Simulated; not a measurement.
We consider 1T (CdI2-type) ZrTe2, described by LDA (PAW).

Run with plane-wave cutoff 520 eV, 18×18×8 k mesh (along the axes of the cell as run), Fermi–Dirac smearing 0.05 eV, scalar-relativistic PAW data made under PBE.

Cell (relaxed at this level):

```cif
data_Te2Zr
_chemical_formula_sum 'Zr1 Te2'
_space_group_name_H-M_alt 'P-3m1'
_space_group_IT_number 164
_space_group_name_Hall '-P 3 2"'
_cell_length_a 3.84056
_cell_length_b 3.84056
_cell_length_c 6.49363
_cell_angle_alpha 90.000
_cell_angle_beta 90.000
_cell_angle_gamma 120.000
loop_
_atom_site_label
_atom_site_type_symbol
_atom_site_symmetry_multiplicity
_atom_site_Wyckoff_symbol
_atom_site_fract_x
_atom_site_fract_y
_atom_site_fract_z
_atom_site_occupancy
Zr1 Zr 1 a 0.00000 0.00000 0.00000 1
Te1 Te 2 d 0.33333 0.66667 0.27784 1
```

Task: Predict the bulk modulus B0.

Result: 
- bulk modulus B0 = 36.3 GPa

The run finds no gap.

Note: the relaxation could not lower the start's symmetry, so the cell can be a saddle point above a distorted one; the bulk modulus comes from volumes at which shape and atoms were relaxed.

Spin–orbit coupling is not included; it can open a gap where bands touch, and shift volumes and moduli.

The result took very roughly 20 core-minutes.
